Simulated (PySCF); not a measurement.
Structure from NMR data

Molecular formula: C4H8O. Simulated spectra:

1H NMR (600 MHz, computed): δ 10.26 (t, 1H), 2.44 (m, 2H), 1.62 (m, 2H), 0.92 (t, 3H).

13C{1H} NMR (computed): δ 207.5 (CH), 53.0 (CH2), 19.2 (CH2), 16.1 (CH3).

Fast rotation and ring inversion assumed for equivalent nuclei, non-relativistic, gas phase, single conformer. Geometry: PBE0-D3(BJ)/def2-TZVP; σ from GIAO-B97-2/pcSseg-2; PySCF.

Shifts are taken against calculated references (same method and geometry level): 1H and 13C against TMS.

Q: Choose the structure that fits.
A. OC1CCC1
B. C=COCC
C. CCCC=O

A: C. 

1. Rings plus π bonds: 1 (no ring in the answer).
2. 4 carbon signals for 4 carbons: no two carbons are equivalent.
3. Carbon types of the structure: 1 × CH, 2 × CH2, 1 × CH3, which accounts for all hydrogens.
4. δC 207.5: aldehyde carbonyl carbon; the double bond to the heteroatom, with no lone-pair donor beside it, deshields it most.
5. δC 19.2: sp3 CH2; aliphatic region, no heteroatom directly attached.
6. δC 16.1: methyl carbon; a saturated carbon with 1 carbon neighbour and no heteroatom attached.
7. δH 10.26: hydrogen on an aldehyde carbonyl carbon; the C=O anisotropy and electron withdrawal place aldehyde protons far downfield.
8. δH 0.92: hydrogen on a methyl carbon; far from electronegative atoms and π systems.

The others: C=COCC would give 5 signals for carbon-bound and other non-exchanging H, not 4; OC1CCC1 would give 3 carbon signals, not 4.

Shifts are as computed. Against solution values, carbons near 30 ppm lie about +3 ppm off and those near 130 ppm about +7 ppm. Of 1309 compounds with measured shifts, 239 miss one by over three times the rms of a fit or turn the order of signals round; such compounds aren't used in these exercises. No couplings were computed; multiplicities are counted from neighbouring protons, with m where these are inequivalent, close in shift, in a saturated or five-membered ring or joined by F or P, and br s for small geminal =CH2 splittings.

Timing: 3 timed runs behind this (B97-2/pcSseg-2 NMR shielding; inputs of 13 atoms) needed 56 s to 1.8 min of wall time each, on 1 to 2 threads of Arm Neoverse N1 or Intel Xeon at 2.5 GHz. The hosts were shared, so the times are rough.
